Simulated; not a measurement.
The first iterations of a band of C₃H₂F (6 atoms, charge -1, multiplicity 1).

Computed with RKS PBE-D4/6-31G*.

```
movable images  : 3
climbing image  : no
spring          : 5.0 eV/Å²
optimiser       : quadratic models (default)
start path      : through a guess of the saddle point
force threshold : 0.05 eV/Å
iteration limit : 60
end points      : relaxed
```

Initial state:

```xyz
6
Properties=species:S:1:pos:R:3
C -0.532 0.916 -0.044
C 0.060 -0.292 0.015
C 0.326 -1.583 0.086
F 1.717 -1.963 0.084
H -0.803 1.408 -0.996
H -0.768 1.513 0.856
```

Final state:

```xyz
6
Properties=species:S:1:pos:R:3
C -0.566 0.895 -0.042
C 0.232 -0.188 0.008
C 1.254 -1.022 0.041
F 0.944 -2.429 0.119
H -0.946 1.319 -0.989
H -0.918 1.425 0.862
```

| iteration | highest image above the first end (eV) | largest band force component (eV/Å) |
| --- | --- | --- |
| 1 | 2.300 | 9.562 |
| 2 | 1.646 | 2.540 |
| 3 | 1.311 | 1.398 |
| 4 | 1.114 | 2.364 |

Problem. Does the band converge within its limit, and where does its top end?

Solution. The run converged. It ended after 13 iterations with the highest image 0.921 eV above the first end. No image climbed, so the highest image needn't sit at the top of the path. So few images can step over the top or miss a turn of the path. Limits of this set-up: an anion without diffuse functions, the dipole of an ion depends on the origin.

Time of the run: 43 s on 1 thread of Arm Neoverse V2, on a shared host, peak memory 0.11 GiB.
